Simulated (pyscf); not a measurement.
F–BH–F + water (H₂O) → HO–B(F)–F + hydrogen (H₂), a four-centre exchange (singlet surface; B–H, H–O broken, B–O, H–H formed). Structures and frequencies: ωB97X-D3(BJ)/def2-SVP in PySCF. Energies in kJ/mol from the separated reactants.

Small-basis levels: PySCF, no dispersion term, spherical d functions. AM1 to PM7: differences of heats of formation from MOPAC, which are fitted to 298 K values and so differ in kind from electronic energies by zero-point and thermal terms. GFN2-xTB: tblite. Cost: rough CPU time at the saddle relative to B3LYP/6-31G*, from one job on a shared machine.

```json
[
 {"level": "HF/STO-3G", "barrier": "203.5", "reaction energy": "-141.7", "cost": "0.03"},
 {"level": "PBE/6-31G*", "barrier": "(withheld)", "reaction energy": "-132.9", "cost": "1"},
 {"level": "B3LYP/3-21G", "barrier": "12.6", "reaction energy": "-170.9", "cost": "0.6"},
 {"level": "B3LYP/LANL2DZ", "barrier": "90.3", "reaction energy": "-120.3", "cost": "0.7"},
 {"level": "B3LYP/def2-SVP", "barrier": "56.9", "reaction energy": "-130.7", "cost": "1"},
  {"level": "GFN2-xTB", "barrier": "(withheld)", "reaction energy": "-67.9", "cost": "–"},
  {"level": "AM1", "barrier": "156.9", "reaction energy": "-105.7", "cost": "–"},
  {"level": "PM3", "barrier": "103.0", "reaction energy": "-200.1", "cost": "–"},
  {"level": "PM7", "barrier": "20.7", "reaction energy": "-253.4", "cost": "–"},
 {"level": "ωB97M-D3(BJ)/def2-TZVP", "barrier": "(withheld)", "reaction energy": "-111.5", "cost": "–"}
]
```

Question: Some entries are withheld; supply them.

Answer: 
- PBE/6-31G*, barrier: 45.8
- GFN2-xTB, barrier: 137.2
- ωB97M-D3(BJ)/def2-TZVP, barrier: 84.1

Against the last row the barrier runs from -71.5 (B3LYP/3-21G) to +119.4 kJ/mol (HF/STO-3G). ωB97M-D3(BJ)/def2-TZVP has limits of its own. On the reactant side the descent ends in an adduct with a B–O contact (not fully relaxed), 33.6 kJ/mol under the separated species and 120.6 kJ/mol under the saddle at ωB97X-D3(BJ)/def2-TZVP. What is counted as formed (B–O) is already present as a longer contact in the reactant adduct; forming that adduct is a step of its own. At the saddle there is also a short B–H contact that neither side keeps. This is the saddle that the search found; another between the same sides may lie lower.
